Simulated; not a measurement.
`C[C@H]1O[C@@H]1Cl` → `ClC1CO1` + `[CH2]` (triplet) at 600 K and 1 bar (formal loss of a carbene).

Calculated with an electronic-structure code (gas phase, PBE0-D4/def2-TZVP geometries, no zero-point term in ΔE). CBS: MP2 limit from def2 TZ/QZ plus the TZ coupled-cluster correction, frozen cores. This one scheme is used for every species. Triplets are unrestricted, without spin–orbit coupling.

```
            species  CCSD(T)/CBS energy (Eh)  H − E (kJ/mol)  S (J/(mol·K))
`C[C@H]1O[C@@H]1Cl`               -652.07421           251.6          387.0
          `ClC1CO1`               -612.80515           164.8          333.0
  `[CH2]` (triplet)                -39.09499            66.5          220.8
```

H − E and S are ideal-gas, rigid-rotor, harmonic terms from PBE0-D4/def2-TZVP, for one conformer and one mirror image of each species, with the whole ground term of open shells counted as degenerate. 1 Eh = 2625.50 kJ/mol, R = 8.31446 J/(mol·K).

By hand: ΔE, ΔH, ΔS and ΔG.

ΔE = (-612.80515) + (-39.09499) − (-652.07421) = 0.17407 Eh = 457.0 kJ/mol. Δ(H − E) = 164.8 + 66.5 − 251.6 = -20.3, so ΔH = 436.7 kJ/mol. ΔS = 333.0 + 220.8 − 387.0 = 166.8 J/(mol·K). ΔG = 436.7 − 600 × (166.8)/1000 = 336.6 kJ/mol.

By hand: the equilibrium constant, and the temperature at which ΔG would vanish if ΔH and ΔS stayed fixed.

log₁₀ K = −ΔG/(RT ln 10) = -29.3. ΔG = 0 at ΔH/ΔS = 2618 K, far beyond where these terms or the molecules hold.

The number of gas molecules changes by +1, which sets the sign of ΔS. A doubt of 5 kJ/mol in ΔE shifts log₁₀ K by 0.4 here. Other conformers and mirror images would add mixing entropy, several J/(mol·K) or more a flexible species. A triplet takes part, so the spin changes. These are equilibria of isolated gas molecules and say nothing of rates. Largest T1 diagnostic: 0.011 (customary marks: 0.02 for closed shells, 0.045 for open ones).

Wall times of runs on species here (3 to 10 atoms): PBE0-D4/def2-TZVP relaxation (3 runs), 2.4 to 11 s each; PBE0-D4/def2-TZVP vibrational analysis (3 runs), 1.9 to 61 s each. They ran on 2 to 4 threads of AMD EPYC 7R13 or Intel Xeon 6975P-C (where recorded). Some hosts were shared, and the program was a development build.
